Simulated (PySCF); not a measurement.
# C4H6 (1,3-butadiene): levels of theory compared

Wanted: a comparison of 6 runs (HF/3-21G, B2PLYP/6-31G*, BHLYP/6-31G*, wB97M-V/6-31G*, wB97X/6-31G*, SCS-MP2/6-31G*) of C4H6 (1,3-butadiene). Input form: a Python script.

The calculation is run with PySCF 2.14.0.

1 further run of the same task is left out (set aside as unsound or not needed).

## 1. The system as given

The species is C4H6 (10 atoms), meant as a singlet with charge 0. SMILES: `C=CC=C`. The coordinates come from a PBE0-D4/def2-TZVP relaxation. This is one conformer, not always the lowest.

Bond lengths: C1–C2 1.332 Å, C2–C3 1.449 Å, C3–C4 1.332 Å, C1–H5 1.085 Å, C1–H6 1.083 Å, C2–H7 1.088 Å, C3–H8 1.088 Å, C4–H9 1.085 Å, C4–H10 1.083 Å. Some angles: C1–C2–C3 124.1°, C2–C3–C4 124.1°, C1–C2–H7 119.5°, C3–C2–H7 116.4°, C2–C1–H5 121.2°, C2–C1–H6 121.7°, C2–C3–H8 116.4°, C4–C3–H8 119.5°, C3–C4–H9 121.2°, C3–C4–H10 121.7°.

## 2. A single-point energy at HF/3-21G (run 1)

File calc.py:

```python
# C=CC=C
from pyscf import gto

mol = gto.M(
    atom='''
C     -1.238700     0.817200    -1.071400
C     -0.552400     0.453400     0.010700
C      0.569100    -0.463500    -0.010200
C      1.255300    -0.827500     1.072000
H     -0.984700     0.433100    -2.054200
H     -2.072000     1.506400    -1.011400
H     -0.830800     0.855200     0.982800
H      0.847600    -0.865200    -0.982300
H      1.001000    -0.443600     2.054900
H      2.088600    -1.516600     1.012000
''',
    verbose=4,
    max_memory=1860,
    spin=0,
    basis='3-21g',
)

myscf = mol.RHF()
myscf.conv_tol = 1e-10
myscf.kernel()
if not myscf.converged:
    myscf = myscf.newton().run(myscf.mo_coeff, myscf.mo_occ)

e_final = myscf.e_tot
print('E(%s) = %.9f' % ('HF', e_final))
```

Launch:

```
$ OMP_NUM_THREADS=1 python calc.py
```

The log of the run:

```text
PySCF version 2.14.0

[... 62 lines left out ...]
converged SCF energy = -154.058391443134
E(HF) = -154.058391443
```

It took 0.71 s on 1 thread of Intel Xeon 6975P-C (Granite Rapids), shared host; peak memory 0.12 GiB.

## 3. A single-point energy at B2PLYP/6-31G(d) (spherical functions) (run 2)

File input.py:

```python
from pyscf import gto, dft, mp

mol = gto.M(
    atom='''
C     -1.238700     0.817200    -1.071400
C     -0.552400     0.453400     0.010700
C      0.569100    -0.463500    -0.010200
C      1.255300    -0.827500     1.072000
H     -0.984700     0.433100    -2.054200
H     -2.072000     1.506400    -1.011400
H     -0.830800     0.855200     0.982800
H      0.847600    -0.865200    -0.982300
H      1.001000    -0.443600     2.054900
H      2.088600    -1.516600     1.012000
''',
    verbose=3,
    spin=0,
    basis='6-31g*',
    max_memory=1860,
    charge=0,
)

mf = dft.RKS(mol, xc='0.53*HF + 0.47*B88, 0.73*LYP')
mf.conv_tol = 1e-10
mf.grids.level = 5
mf.kernel()
if not mf.converged:
    mf = mf.newton().run(mf.mo_coeff, mf.mo_occ)

pt = mp.MP2(mf, frozen=4).run()
energy = mf.e_tot + 0.27 * pt.e_corr
print('PT2 part  %.8f' % (0.27 * pt.e_corr))
print(f'total energy: {energy:.8f} hartree')
```

Launch:

```
$ OMP_NUM_THREADS=1 python input.py
```

The log of the run:

```text
converged SCF energy = -155.622125051438
E(RMP2) = -156.238427855781  E_corr = -0.616302804342781
E(SCS-RMP2) = -156.233375702794  E_corr = -0.611250651355382
PT2 part  -0.16640176
total energy: -155.78852681 hartree
```

Wall time 9.9 s (1 thread of Intel Xeon 6975P-C (Granite Rapids), shared host); peak memory 0.35 GiB.

Run 3 isn't shown in full; the table further down has it.

## 4. A single-point energy at wB97M-V/6-31G(d) (spherical functions) (run 4)

File job.py:

```python
from pyscf import gto, dft

molecule = gto.M(
    atom='''
C     -2.340804     1.544284    -2.024653
C     -1.043885     0.856802     0.020220
C      1.075443    -0.875888    -0.019275
C      2.372173    -1.563748     2.025786
H     -1.860813     0.818440    -3.881875
H     -3.915513     2.846683    -1.911269
H     -1.569984     1.616094     1.857223
H      1.601732    -1.634991    -1.856278
H      1.891616    -0.838283     3.883198
H      3.946882    -2.865959     1.912403
''',
    basis='6-31g*',
    unit='bohr',
    max_memory=1860,
    verbose=3,
)

mf = dft.RKS(molecule, xc='wb97m-v')
mf.nlcgrids.level = 1
mf.conv_tol = 1e-10
mf.grids.level = 5
mf.kernel()
if not mf.converged:
    mf = mf.newton().run(mf.mo_coeff, mf.mo_occ)

e_tot = mf.e_tot
print('E = %.10f Eh' % e_tot)
```

Launch:

```
$ OMP_NUM_THREADS=1 python job.py
```

The log of the run:

```text
converged SCF energy = -155.895339533878
E = -155.8953395339 Eh
```

Wall time 62 s (1 thread of Intel Xeon 6975P-C (Granite Rapids), shared host); peak memory 0.39 GiB.

Run 5 isn't shown in full; the table further down has it.

## 5. A single-point energy at SCS-MP2/6-31G(d) (spherical functions) (run 6)

File start.xyz:

```xyz
10

C     -1.238700     0.817200    -1.071400
C     -0.552400     0.453400     0.010700
C      0.569100    -0.463500    -0.010200
C      1.255300    -0.827500     1.072000
H     -0.984700     0.433100    -2.054200
H     -2.072000     1.506400    -1.011400
H     -0.830800     0.855200     0.982800
H      0.847600    -0.865200    -0.982300
H      1.001000    -0.443600     2.054900
H      2.088600    -1.516600     1.012000
```

File job.py:

```python
from pyscf import gto, scf, mp

mol = gto.M(
    atom='start.xyz',
    basis='6-31g*',
    max_memory=1860,
    verbose=4,
)

calc0 = scf.RHF(mol)
calc0.conv_tol = 1e-10
calc0.kernel()
if not calc0.converged:
    calc0 = calc0.newton().run(calc0.mo_coeff, calc0.mo_occ)

pt = mp.MP2(calc0, frozen=4).run()
etot = calc0.e_tot + 1.2 * pt.e_corr_os + pt.e_corr_ss / 3
print('E(%s) = %.9f' % ('SCS-MP2', etot))
```

Launch:

```
$ OMP_NUM_THREADS=1 python job.py
```

The log of the run:

```text
PySCF version 2.14.0

[... 64 lines left out ...]
converged SCF energy = -154.918252843369
[... 1 line left out ...]
******** <class 'pyscf.mp.mp2.RMP2'> ********
nocc = 11, nmo = 64
frozen orbitals 4
E(RMP2) = -155.416469141515  E_corr = -0.498216298145952
E(SCS-RMP2) = -155.412367209686  E_corr = -0.494114366317225
E_corr(same-spin) = -0.11970599014375
E_corr(oppo-spin) = -0.378510308002201
E(SCS-MP2) = -155.412367210
```

It took 1.1 s on 1 thread of Intel Xeon 6975P-C (Granite Rapids), shared host; peak memory 0.15 GiB.

## 6. The series

```
run                                 level  frozen core orbitals  integration grid  energy (Eh)  dipole moment (D) of the reference  HOMO energy (eV)  LUMO energy (eV)  wall time
  1                              HF/3-21G                     –                 –  -154.058391                                0.00             -8.74              3.46     0.71 s
  2   B2PLYP/6-31G* (spherical functions)                     4                 5  -155.788527                                0.00             -7.24              1.10      9.9 s
  3    BHLYP/6-31G* (spherical functions)                     –                 5  -155.882388                                0.00             -7.34              0.76       10 s
  4  wB97M-V/6-31G* (spherical functions)                     –                 5  -155.895340                                0.00             -8.60              1.79       62 s
  5    wB97X/6-31G* (spherical functions)                     –                 5  -155.935803                                0.00             -8.75              1.78       14 s
  6  SCS-MP2/6-31G* (spherical functions)                     4                 –  -155.412367                                0.00             -8.65              3.52      1.1 s
```

## 7. What came out

| quantity | value |
| --- | --- |
| run 6: total energy | -155.41237 Eh |
| run 6: dipole moment (Hartree–Fock density) | 0.00 D |
| run 6: HOMO energy (Hartree–Fock orbitals) | -8.65 eV |
| run 6: LUMO energy (Hartree–Fock orbitals) | 3.52 eV |
| run 6: HOMO–LUMO gap (Hartree–Fock orbitals) | 12.17 eV |
| run 6: correlation energy (4 core orbitals frozen) | -494.1 mEh |

What this shows: Over runs 1, 2, 3, 4, 5 the HOMO–LUMO gap runs from 8.10 eV (BHLYP/6-31G*) to 12.19 eV (HF/3-21G). The two ends differ in method and basis. Totals of different functionals can't be ranked against each other. All runs together took 98 s, the longest 62 s.
